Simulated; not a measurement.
**A relaxation, step by step**

C₃H₃FN (SMILES [F-].C=CC#N) (charge -1), singlet, PBE0-D4/def2-TZVPD. Settings:

```yaml
hamiltonian: {xc: pbe0, dispersion: d4}
relax: {f_tol: 0.005, max_steps: 200}
```

Start (the SMILES describes the start alone):

| atom | x (Å) | y (Å) | z (Å) |
| --- | --- | --- | --- |
| F1 | -0.2817 | 0.8396 | -2.9735 |
| C2 | 0.4702 | 0.1278 | -0.5305 |
| C3 | -0.4319 | -0.0975 | 0.4608 |
| C4 | -0.0946 | -0.5017 | 1.7901 |
| N5 | 0.1643 | -0.8360 | 2.8898 |
| H6 | 1.5375 | -0.0151 | -0.2749 |
| H7 | 0.1482 | 0.4536 | -1.6246 |
| H8 | -1.5119 | 0.0294 | 0.2628 |

```tsv
step	energy less the last (meV)	largest force component (eV/Å)
1	54.5	2.223
2	2.4	0.226
3	0.7	0.057
4	0.6	0.051
5	0.3	0.054
6	0.1	0.031
7	0.0	0.006
8	0.0	0.004
```

Step 2, positions (Å) and forces (eV/Å):

```tsv
atom	x	y	z	Fx	Fy	Fz
F1	-0.279	0.836	-2.943	-0.004	0.005	0.005
C2	0.465	0.122	-0.525	-0.040	-0.025	0.164
C3	-0.430	-0.096	0.453	-0.015	0.051	-0.226
C4	-0.091	-0.496	1.776	-0.003	0.014	-0.051
N5	0.166	-0.823	2.856	0.005	0.001	0.003
H6	1.521	-0.018	-0.267	-0.135	0.019	-0.046
H7	0.148	0.448	-1.607	0.039	-0.047	0.103
H8	-1.498	0.026	0.258	0.153	-0.019	0.047
```

Step 5, positions (Å) and forces (eV/Å):

```tsv
atom	x	y	z	Fx	Fy	Fz
F1	-0.295	0.842	-2.932	-0.006	0.009	-0.019
C2	0.470	0.116	-0.522	0.001	0.054	-0.023
C3	-0.429	-0.095	0.446	-0.004	-0.035	0.001
C4	-0.093	-0.493	1.770	-0.004	0.003	0.018
N5	0.162	-0.817	2.850	0.005	0.001	-0.002
H6	1.520	-0.020	-0.262	0.021	-0.014	-0.007
H7	0.155	0.441	-1.598	0.015	-0.028	0.032
H8	-1.491	0.025	0.248	-0.028	0.009	0.000
```

Step 6, positions (Å) and forces (eV/Å):

```tsv
atom	x	y	z	Fx	Fy	Fz
F1	-0.305	0.844	-2.932	0.002	0.001	-0.003
C2	0.474	0.118	-0.521	-0.019	0.006	-0.031
C3	-0.428	-0.097	0.444	0.008	-0.003	0.000
C4	-0.094	-0.492	1.769	-0.010	-0.001	0.000
N5	0.160	-0.814	2.851	0.007	-0.002	0.011
H6	1.524	-0.023	-0.261	0.005	0.004	-0.004
H7	0.159	0.440	-1.596	0.011	-0.008	0.029
H8	-1.490	0.025	0.245	-0.005	0.004	-0.001
```

Last step (8):

F1  (-0.295, 0.846, -2.938)
C2  (0.470, 0.117, -0.521)
C3  (-0.430, -0.098, 0.446)
C4  (-0.093, -0.493, 1.771)
N5  (0.164, -0.814, 2.852)
H6  (1.521, -0.021, -0.264)
H7  (0.157, 0.439, -1.594)
H8  (-1.493, 0.024, 0.249)
(Å)

Hardware: 4 CPU threads of an Arm Neoverse V2, shared host. Wall time about 21 s.
